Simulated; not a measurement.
Born–Oppenheimer molecular dynamics of CH₆BN (9 atoms, charge 0, multiplicity 1). It starts at the highest image of a converged band. Of that band: Neighbouring images differ by up to 3.5 eV, so the band resolves the path poorly. A vibrational analysis at the climbing image gives one clearly imaginary mode, 1186i cm⁻¹: a first-order saddle point.

Computed with RKS B3LYP-D4/6-31G*.

| Item | Value |
| --- | --- |
| ensemble | NVE (velocity Verlet) |
| time step | 0.5 fs |
| steps asked | 200 |
| starting velocities drawn for | 100 K |
| seed | 3267 |

First frame:

```xyz
9
Properties=species:S:1:pos:R:3
B -0.473 -0.037 0.678
H 0.663 0.082 1.172
C 1.602 0.107 0.010
H 1.639 -0.832 -0.545
H 1.485 0.984 -0.630
H 2.475 0.212 0.659
N -1.016 -0.142 -0.591
H -2.018 -0.232 -0.699
H -0.519 -0.141 -1.477
```

(1) How far do the bonds stretch over the last three quarters of this one trajectory? (Pairs bonded in most of those frames.)

## Answers

(1) 
```tsv
bond	mean (Å)	spread (Å)	shortest	longest
B1–N7	1.394	0.015	1.37	1.42
H2–C3	1.120	0.094	0.98	1.28
C3–H4	1.094	0.016	1.05	1.13
C3–H5	1.095	0.021	1.05	1.14
C3–H6	1.095	0.025	1.05	1.15
N7–H8	1.018	0.006	1.01	1.03
N7–H9	1.018	0.007	1.01	1.03
```

Mean temperature of the second half: 1055 K. The conserved energy stayed within 0.52 meV per atom of its start (net change -0.17 meV per atom), so the integration is sound. The system heated up, since it started high on the potential surface and ran downhill. A run of 0.1 ps of so small a system gives no equilibrium averages. The orbitals stay closed-shell, which can raise the energy where a bond breaks towards radicals; this wasn't checked here.

Time of the run: 4.9 min on 1 thread of Arm Neoverse V1, on a shared host, peak memory 0.1 GiB.
